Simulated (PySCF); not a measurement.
Species: 1-fluoropropane, C3H7F.
SMILES: `CCCF`

Vertical excitations from PySCF (density fitting, frozen core in the response, grid level 2 and gas phase unless stated; continuum runs use non-equilibrium linear response for the excitations) on a GFN2-xTB geometry. Reference run:

| settings | S1, eV (f) | S2, eV (f) | S3, eV (f) | S4, eV (f) | S5, eV (f) | S6, eV (f) | T1, eV (Tamm–Dancoff) | mean α (au) |
| --- | --- | --- | --- | --- | --- | --- | --- | --- |
| CAM-B3LYP/def2-SVPD, full TDDFT, 8 singlets | 9.05 (0.011) | 9.09 (0.007) | 9.38 (0.004) | 9.39 (0.001) | 9.92 (0.005) | 10.07 (0.028) | 8.77 | 39.8 |

Task: What do these settings give: PBE0/def2-SVPD, fitting basis def2-qzvpp-jkfit, TDA, 3 singlets?

Result: 
```json
{"settings": "PBE0/def2-SVPD, fitting basis def2-qzvpp-jkfit, TDA, 3 singlets", "S1, eV (f)": "8.87 (0.010)", "S2, eV (f)": "8.89 (0.008)", "S3, eV (f)": "9.24 (0.003)", "S4, eV (f)": "–", "S5, eV (f)": "–", "S6, eV (f)": "–", "T1, eV (Tamm–Dancoff)": "–", "mean α (au)": "39.9"}
```

S1 moves by -0.18 eV; functional and response scheme change together, so the shift can't be laid on one. States are counted by energy in each run and needn't keep their character from row to row.

Task: Which orbital pairs make up S1 in each run, and how does it sit against the orbital gap?

Result: 
```json
{"settings": "CAM-B3LYP/def2-SVPD, full TDDFT, 8 singlets", "S1 configurations (weight)": "H−1→L 0.69, H−1→L+1 0.24", "S1 (eV)": "9.05", "orbital gap (eV)": "12.16", "S1 − gap (eV)": "-3.11"}
{"settings": "PBE0/def2-SVPD, fitting basis def2-qzvpp-jkfit, TDA, 3 singlets", "S1 configurations (weight)": "H−1→L 0.92", "S1 (eV)": "8.87", "orbital gap (eV)": "10.06", "S1 − gap (eV)": "-1.19"}
```

The values belong to the conformer `[CH3:1][CH2:2][CH2:3][F:4]`: C1–C2–C3–F4 180°.

Time and hardware: of two timed runs behind this (inputs of 11 atoms), the shorter needed 3.8 s of wall time and the longer 12 s, on one thread of AMD EPYC 9R45 (where recorded). Among them: TDDFT CAM-B3LYP/def2-SVPD, 12 s. Some hosts were shared with other jobs.
